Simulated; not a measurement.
The same path of CH6AlCl (9 atoms, charge 0, multiplicity 1) was run twice with different band settings. Lost on the way: Al1–C2, Cl8–H9. Made: C2–H9.

The calculation used RKS B3LYP-D4/6-31G* in the program.

Relaxed end points:

```xyz
9
Properties=species:S:1:pos:R:3
Al 0.001 0.021 0.251
C 0.043 0.317 2.203
H -0.891 0.018 2.697
H 0.875 -0.201 2.697
H 0.174 1.386 2.423
H 1.364 -0.088 -0.567
H -1.360 0.231 -0.549
Cl -0.304 -2.719 0.601
H -0.403 -2.654 1.888
```

```xyz
9
Properties=species:S:1:pos:R:3
Al -0.082 -0.631 -0.381
C -0.022 -0.096 2.653
H -0.925 0.175 3.205
H 0.844 -0.109 3.319
H 0.153 0.659 1.877
H 1.381 -0.059 -0.514
H -1.409 0.216 -0.473
Cl -0.288 -2.742 -0.281
H -0.153 -1.102 2.237
```

Common settings: spring 5.0 eV/Å²; optimiser quadratic models (default); start path through a guess of the saddle point; force threshold 0.05 eV/Å; iteration limit 60; end points relaxed.

| run | movable images | climbing image |
| --- | --- | --- |
| 1 | 5 | yes |
| 2 | 3 | no |

(1) What does each run give, and how far can it be trusted?

Results:

(1) Run 1: converged after 10 iterations, highest image 0.279 eV above the first end. A vibrational analysis at the climbing image gives one clearly imaginary mode, 605i cm⁻¹: a first-order saddle point.
Run 2: converged after 8 iterations, highest image 0.107 eV above the first end. Neighbouring images differ by up to 1.8 eV, so the band resolves the path poorly. No image climbed, so the highest image needn't sit at the top of the path. A band with more images between the same ends climbed to 0.28 eV, so this one has probably stepped over the top. So few images can step over the top or miss a turn of the path.
The orbitals stay closed-shell, which can raise the energy where a bond breaks towards radicals; this wasn't checked here.

Wall time of the runs, where recorded: B3LYP-D4/6-31G* relaxation (2 runs, 9 atoms), 20 to 23 s each; B3LYP-D4/6-31G* vibrational analysis, 90 s; B3LYP-D4/6-31G* path search (2 runs, 9 atoms), 60 s to 2.1 min each. They ran on one thread of Arm Neoverse V2. Launch command: `dft run input.yaml --threads 1 --pin off --max-ram 2048MiB --backend cpu --events-out ev --progress --plain --runs-dir out`. The times give a sense of scale, and aren't a controlled comparison. The hosts were shared, and the program was a development build.
